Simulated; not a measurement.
Results of PBEsol+SOC (plane waves, PAW) for anti-La2O3-type Mg₃Sb₂.

Settings: plane-wave cutoff 520 eV, 12×12×6 k mesh (along the axes of the cell as run), Fermi–Dirac smearing 0.01 eV, PAW data made under PBE.

Cell (measured lattice):

Mg3Sb2 is taken in the trigonal space group P-3m1 (No. 164), Pearson symbol hP5. Conventional cell: a = b = 4.5619 Å, c = 7.2294 Å, α = β = 90.00°, γ = 120.00°. Mg1 on 1a is coordinated by 6 Sb at 3.095 Å (octahedral). Mg2 on 2d sees 4 Sb at 2.828–2.946 Å (tetrahedral). Sb on 2d is surrounded by 4 Mg at 2.828–2.946 Å and 3 Mg at 3.095 Å. (Neighbours: up to the widest gap in distance over summed covalent radii, below 1.35, at either atom; cation-cation and far metal-metal contacts left out.)

### Question
Give the computed band gap and smallest direct gap on the k points sampled.

### Answer

band gap: 0.00 eV (under three smearing widths, so not firm)
smallest direct gap on the k points sampled: 0.95 eV

Note: cell and atoms aren't relaxed at this level (pressure -0.5 GPa).

Computing time: very roughly 11 core-minutes.
